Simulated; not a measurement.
Job for the program: R-CAM-B3LYP/def2-TZVPPD on NH3 (SMILES N). Files ending in .json are basis or fitting sets from the Basis Set Exchange.

Input:
```yaml
crystal:
  periodic: [false, false, false]
  atoms:
    - {symbol: N, position_ang: [0.27941773, 0.08280984, 0.00810242]}
    - {symbol: H, position_ang: [0.43855938, 0.86483503, -0.61656779]}
    - {symbol: H, position_ang: [0.13857952, -0.73979550, -0.56683603]}
    - {symbol: H, position_ang: [-0.58876023, 0.26029502, 0.50291554]}
basis:
  gaussian:
    orbitals: def2-TZVPPD.json
hamiltonian:
  xc: {name: CAM-B3LYP}
scf: {lower_state_search: off}
```

It printed:

```
WARN dft: RAYON_NUM_THREADS=2 ignored (pool sized by the plan → 2); use --threads N
Functional definition: CAM-B3LYP
these checks for a lower state are left out or cut short: stability, starts, cluster_reference, orbital_swaps, neighbouring_geometries, increment
integrals: 0.01 GiB planned
356 factors; their error is unknown
integrals: 0.04 GiB planned
125 factors; integrals over basis functions are off by at most 6.2e-6 eV
mean field: 0.17 GiB planned
mean field evaluation 1: about -1534.3949 eV, gradient 5.1e1 eV
mean field evaluation 2: about -1532.4600 eV, gradient 5.8e1 eV
mean field evaluation 4: about -1539.0538 eV, gradient 1.6e-1 eV
mean field evaluation 8: about -1539.0532 eV, gradient 2.6e-1 eV
mean field evaluation 16: about -1539.0533 eV, gradient 2.1e-6 eV
mean field -1539.05331383 eV, -56.5591660754 hartree, gradient 2.1e-6 eV, S^2 0.000000; 0 other end points of the search recorded, 0 dependent functions left out
reference -1539.05339460 eV, -56.5591690435 hartree; 5, 5 occupied and 83, 83 virtual orbitals, 356 factors
Total energy: -1539.05339460 eV, -56.5591690435 hartree
Checks for a lower state left out: stability, starts, cluster_reference, orbital_swaps, neighbouring_geometries, increment
```

Self-consistency was reached.

Cost: very roughly 0.4 core-seconds.
